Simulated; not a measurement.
CaCO₃ (R-3c, No. 167) was calculated with RPBE (PAW).

Run with plane-wave cutoff 520 eV, 8×8×8 k mesh, Fermi–Dirac smearing 0.01 eV, scalar-relativistic PAW data made under PBE.

Shape and atoms are relaxed at each volume.

Pressure at four volumes; x = ln(V/13.276 Å³). One pressure is withheld.

```tsv
V (Å³/atom)	x	P (GPa)
12.745	-0.0408	?
13.011	-0.0202	1.32
13.276	0.0000	-0.01
13.807	0.0392	-2.22
```

Problem. Pass a parabola P(x) through the three rows shown, estimate the bulk modulus and its pressure derivative near zero pressure, and predict the withheld pressure.

Solution. Slopes between the rows: (-0.01 − (1.32))/(0.0000 − (-0.0202)) = -65.84 and (-2.22 − (-0.01))/(0.0392 − (0.0000)) = -56.38 GPa. Their difference over the span 0.0594 is c = 9.46/0.0594 = 159.3 GPa, so P(x) = 1.32 + (-65.84)(x − (-0.0202)) + 159.3 (x − (-0.0202))(x − (0.0000)). At the middle row B = −dP/dx = −[-65.84 + 159.3 × 0.0202] = 62.6 GPa, and B′ = dB/dP = 2c/B = 5.1. At x = -0.0408 the parabola gives 2.81 GPa; the run gives 2.77 GPa. The Birch–Murnaghan fit to the energies at all volumes has B0 = 62.0 GPa and B′ = 4.6.

Note: the volume lies 8 % above that of the published cell; the bulk modulus comes from volumes at which shape and atoms were relaxed.

The program is a code for electronic structure.
